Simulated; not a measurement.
Geometry (Å), basis def2-TZVP:
```xyz
2

Li     0.00000     0.00000    -1.17116
F      0.00000     0.00000     0.39039
```

Output of a run of the program:

```
Functional definition: HF
these checks for a lower state are left out or cut short: cluster_reference
integrals: 0.01 GiB planned
381 factors; integrals over basis functions are off by at most 2.9e-4 eV
mean field: 0.05 GiB planned
mean field evaluation 1: about -2908.7722 eV, gradient 3.9e1 eV
mean field evaluation 2: about -2908.7724 eV, gradient 3.9e1 eV
mean field evaluation 4: about -2911.1845 eV, gradient 1.1e0 eV
mean field evaluation 8: about -2911.1864 eV, gradient 2.0e-4 eV
mean field -2911.18637114 eV, -106.9841258664 hartree, gradient 1.2e-6 eV, S^2 0.000000; 0 other end points of the search recorded, 0 dependent functions left out
2 core orbitals not correlated
reference -2911.18637114 eV, -106.9841258664 hartree; 4, 4 occupied and 39, 39 virtual orbitals, 381 factors
densities: 0.05 GiB planned
second order -7.43270765 eV of doubles, -0.00000000 eV of singles
the calculation of the forces begins
relax step   1: F+E_penalty+E_count = -2918.61907879 eV  Δ(F+E_penalty+E_count) = +0.000e0 eV  max|allowed force component| = 2.823e-1 eV/Å  Δτ_max = 0.0000 Å  (36 SCF iters, accepted)
these checks for a lower state are left out or cut short: starts, cluster_reference, orbital_swaps, neighbouring_geometries, increment
integrals: 0.01 GiB planned
381 factors; integrals over basis functions are off by at most 3.0e-4 eV
mean field: 0.05 GiB planned
mean field evaluation 16: about -2911.1851 eV, gradient 1.5e-2 eV
mean field -2911.18511134 eV, -106.9840795696 hartree, gradient 3.6e-6 eV, S^2 0.000000; 0 other end points of the search recorded, 0 dependent functions left out
2 core orbitals not correlated
reference -2911.18511134 eV, -106.9840795696 hartree; 4, 4 occupied and 39, 39 virtual orbitals, 381 factors
densities: 0.05 GiB planned
second order -7.43559151 eV of doubles, -0.00000000 eV of singles
the calculation of the forces begins
relax step   2: F+E_penalty+E_count = -2918.62070285 eV  Δ(F+E_penalty+E_count) = -1.624e-3 eV  max|allowed force component| = 1.599e-1 eV/Å  Δτ_max = 0.0037 Å  (30 SCF iters, accepted)
these checks for a lower state are left out or cut short: starts, cluster_reference, orbital_swaps, neighbouring_geometries, increment
integrals: 0.01 GiB planned
381 factors; integrals over basis functions are off by at most 3.0e-4 eV
mean field: 0.05 GiB planned
mean field -2911.18214868 eV, -106.9839706940 hartree, gradient 3.5e-6 eV, S^2 0.000000; 0 other end points of the search recorded, 0 dependent functions left out
2 core orbitals not correlated
reference -2911.18214868 eV, -106.9839706940 hartree; 4, 4 occupied and 39, 39 virtual orbitals, 381 factors
densities: 0.05 GiB planned
second order -7.43934882 eV of doubles, -0.00000000 eV of singles
the calculation of the forces begins
relax step   3: F+E_penalty+E_count = -2918.62149750 eV  Δ(F+E_penalty+E_count) = -7.947e-4 eV  max|allowed force component| = 4.879e-3 eV/Å  Δτ_max = 0.0049 Å  (30 SCF iters, accepted)
these checks for a lower state are left out or cut short: starts, cluster_reference, orbital_swaps, neighbouring_geometries, increment
integrals: 0.01 GiB planned
381 factors; integrals over basis functions are off by at most 3.0e-4 eV
mean field: 0.05 GiB planned
mean field evaluation 32: about -2911.1820 eV, gradient 1.3e-6 eV
mean field -2911.18203023 eV, -106.9839663410 hartree, gradient 2.1e-6 eV, S^2 0.000000; 0 other end points of the search recorded, 0 dependent functions left out
2 core orbitals not correlated
reference -2911.18203023 eV, -106.9839663410 hartree; 4, 4 occupied and 39, 39 virtual orbitals, 381 factors
densities: 0.05 GiB planned
second order -7.43946803 eV of doubles, -0.00000000 eV of singles
the calculation of the forces begins
relax step   4: F+E_penalty+E_count = -2918.62149826 eV  Δ(F+E_penalty+E_count) = -7.547e-7 eV  max|allowed force component| = 4.663e-5 eV/Å  Δτ_max = 0.0002 Å  (22 SCF iters, accepted)
these checks for a lower state are left out or cut short: cluster_reference
integrals: 0.01 GiB planned
381 factors; integrals over basis functions are off by at most 3.0e-4 eV
mean field: 0.05 GiB planned
mean field -2911.18203023 eV, -106.9839663410 hartree, gradient 2.1e-6 eV, S^2 0.000000; 1 other end points of the search recorded, 0 dependent functions left out
2 core orbitals not correlated
reference -2911.18203023 eV, -106.9839663410 hartree; 4, 4 occupied and 39, 39 virtual orbitals, 381 factors
densities: 0.05 GiB planned
second order -7.43946803 eV of doubles, -0.00000000 eV of singles
the calculation of the forces begins
Total energy: -2918.62149826 eV, -107.2573617483 hartree
Atom 0 at    -0.000000     0.000000    -1.179858 Å, force     0.000000     0.000000    -0.000047 eV/Å
Atom 1 at     0.000000    -0.000000     0.399084 Å, force     0.000000    -0.000000     0.000047 eV/Å
Dipole moment:     0.000000     0.000000    -1.330278 e Å
Checks for a lower state left out: cluster_reference
```

### Question
Write an input that produces this run.

### Answer
This is not unique; one that fits is 
Input:
```yaml
crystal:
  periodic: [false, false, false]
  atoms:
    - {symbol: Li, position_ang: [-0.00000000, -0.00000000, -1.17116215]}
    - {symbol: F, position_ang: [0.00000000, 0.00000000, 0.39038738]}
basis:
  gaussian:
    orbitals: def2-TZVP
magnetization: {spin_polarized: false}
correlation: {method: mp2, electrons: outside_noble_gas}
relax: {f_tol: 0.003, max_steps: 100}
```
